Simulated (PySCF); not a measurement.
Species: C₅H₇F.
SMILES with atom numbers: `[F:1][C@@H:2]1[CH2:3][C@@H:4]2[CH2:5][C@H:6]12` (hydrogens: H7 on C2; H8, H9 on C3; H10 on C4; H11, H12 on C5; H13 on C6)

Structure used (PBE0-D3(BJ)/def2-SVP), in Å, numbered top down from 1:
```xyz
13
C5H7F angstrom
F      0.8164    1.7308   -0.9927
C      0.6906    0.7499   -0.0430
C      0.7333   -0.7052   -0.5582
C     -0.6327   -0.9259    0.0829
C     -1.6168    0.0118   -0.5292
C     -0.6936    0.5353    0.5245
H      1.4397    0.9399    0.7426
H      1.5531   -1.2923   -0.1220
H      0.7623   -0.8056   -1.6550
H     -0.9345   -1.8085    0.6506
H     -1.4973    0.3329   -1.5701
H     -2.6546   -0.1080   -0.2084
H     -1.0630    0.9626    1.4599
```

Computed, not measured: PBE0-D3(BJ)/def2-SVP geometry optimisation, gas phase (PySCF).

Take the most abundant isotopes and a rigid rotor. 

Problem. What are A, B and C (GHz)?

Solution. Ia = 76.66, Ib = 142.58, Ic = 171.31 u·Å²; 505379 MHz·u·Å²/I gives 6592, 3544 and 2950 MHz, that is A = 6.5922, B = 3.5445, C = 2.9500 GHz.

Problem. What kind of rotor is it?

Solution. An asymmetric top: κ = (2 × 3544 − 6592 − 2950)/(6592 − 2950) = -0.67.

Problem. What does the inertial defect say?

Solution. Not planar: Δ = Ic − Ia − Ib = -47.93 u·Å². For a rigid frame Δ = −2 Σ m c², so Σ m c² = 23.97 u·Å² lies off the ab plane: 9.12 from hydrogen and 14.85 from heavier atoms. The atom farthest from that plane is 1.62 Å away.

Problem. Give the other two planar moments, Paa and Pbb, and the rms extents of the mass along the axes.

Solution. Paa = Σ m a² = (Ib + Ic − Ia)/2 = 118.62 and Pbb = Σ m b² = (Ia + Ic − Ib)/2 = 52.70 u·Å². With the mass M = 86.05 u, the rms extents √(P/M) along a, b and c are 1.17, 0.78, 0.53 Å.

Problem. Predict some low-J microwave lines.

Solution. The dipole components are |μa| = 1.50 D, |μb| = 0.72 D, |μc| = 0.89 D. Intensities carry the squares of the components, which stand as 1.00 : 0.23 : 0.35 (a : b : c). Some lines, for components of 0.1 D or more:

| type | branch | J(Ka,Kc) | MHz | lower level (cm⁻¹) |
| --- | --- | --- | --- | --- |
| c | Q | 4(2,3) ← 4(1,3) | 7233 | 2.369 |
| b | R | 5(3,2) ← 4(4,1) | 9570 | 3.954 |
| b | Q | 2(2,1) ← 2(1,2) | 10927 | 0.732 |
| b | R | 2(1,2) ← 1(0,1) | 15442 | 0.217 |
| b | Q | 3(3,0) ← 3(2,1) | 16393 | 1.759 |
| b | R | 3(0,3) ← 2(1,2) | 16645 | 0.732 |
| c | R | 2(2,0) ← 1(1,0) | 22805 | 0.338 |
| c | Q | 5(4,2) ← 5(3,2) | 23077 | 4.273 |
| b | Q | 5(4,1) ← 5(3,2) | 23081 | 4.273 |
| c | Q | 4(4,1) ← 4(3,1) | 23245 | 3.178 |
| c | R | 3(2,1) ← 2(1,1) | 29012 | 0.791 |
| a | R | 5(0,5) ← 4(0,4) | 31194 | 2.130 |
| c | R | 5(2,4) ← 4(1,4) | 45429 | 2.173 |
| c | R | 5(4,1) ← 4(3,1) | 55896 | 3.178 |

Problem. Estimate the classical rotational partition function at 50 K, 100 K and 298.15 K.

Solution. Point group C1, symmetry number σ = 1; q = (√π/σ)·√((kT/h)³/(ABC)), k/h = 20836.6 MHz/K: 7180 at 50 K, 20300 at 100 K, 105000 at 298.15 K.

No frequency check. Zero-point vibration and centrifugal distortion are left out.

Hardware: one thread of an Arm Neoverse V2, shared host with 96 logical CPUs at a one-minute load of 64. Cost: 47 s wall, 0.51 GiB resident at most. That covers the optimisation of the geometry.
